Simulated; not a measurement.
Start from `NC(=O)CCl` and change one atom or group to get `N=CC(N)=O`.

PBE0-D4/def2-TZVP geometries, multiplicity 1. Each molecule was computed in one conformer, which needn't be the lowest.

```csv
property,`NC(=O)CCl`
HOMO–LUMO gap (PBE/def2-TZVPP) / eV,5.39
LUMO energy (ωB97M-V/def2-TZVPP) / eV,2.39
LUMO energy (B3LYP/def2-TZVPP) / eV,0.13
LUMO energy (PBE/def2-TZVPP) / eV,-0.69
HOMO–LUMO gap (B3LYP/def2-TZVPP) / eV,7.56
zero-point energy (PBE0-D4/def2-TZVP) / kJ/mol,172.7
```

What does the change do to each property? (Estimate.)

Computed: 
| property | `N=CC(N)=O` | shift |
| --- | --- | --- |
| HOMO–LUMO gap (PBE/def2-TZVPP) / eV | 3.21 | -2.18 |
| LUMO energy (ωB97M-V/def2-TZVPP) / eV | 0.61 | -1.78 |
| LUMO energy (B3LYP/def2-TZVPP) / eV | -1.92 | -2.05 |
| LUMO energy (PBE/def2-TZVPP) / eV | -2.69 | -2.00 |
| HOMO–LUMO gap (B3LYP/def2-TZVPP) / eV | 5.40 | -2.16 |
| zero-point energy (PBE0-D4/def2-TZVP) / kJ/mol | 180.1 | 7.4 |

With PBE0 the HOMO rises by 0.13 eV and the LUMO falls by 2.08 eV, so the gap narrows by about 2.21 eV. PBE moves the HOMO by 0.17 eV and ωB97M-V by 0.08 eV.

B3LYP here is the variant with VWN-RPA as its local correlation; programs differ in this.

Positive LUMOs are unbound, so they and the gaps depend on the basis.

Wall times of runs on species here (9 atoms): PBE0-D4/def2-TZVPP single point (2 runs), 2.2 to 4.4 s each; PBE0-D4/def2-TZVP vibrational analysis (2 runs), 88 s to 3.4 min each. They ran on 2 to 4 threads of Arm Neoverse V1 (where recorded). Some hosts were shared, so the times are rough. The program was a development build.
